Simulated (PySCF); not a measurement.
Gas-phase reaction: 2 BH2Cl + 5 t-C2H2Cl2 → 2 BCl2 + C6H6 + 4 CH2Cl2

Method: PySCF energies plus ideal-gas RRHO corrections (1 bar). † marks an energy on the PBE0/def2-TZVP geometry and frequencies; other levels use their own. MP2 freezes the core. 6-31G* has spherical d functions here. Open shells (unrestricted): BCl2 (multiplicity 2); the rest are closed-shell singlets. BH2Cl: computed as isolated molecules; such fragments, hydroxides, amides, oligomers or adducts are transient or little studied in the gas. MP2 isn't extrapolated to the basis-set limit.

M06-2X/def2-TZVP† gives ΔH°(298 K) = -214 kJ.

Problem. What do MP2/def2-TZVPP†, BLYP/def2-TZVP†, HF/6-31G* give?

Solution. MP2/def2-TZVPP†: -243 kJ; BLYP/def2-TZVP†: -173 kJ; HF/6-31G*: -289 kJ. For scale, ΔH°(298 K) is -214 kJ at this level, -204 kJ at ωB97M-V/def2-TZVP†, and runs from -293 to 62 kJ over the 18 levels computed.
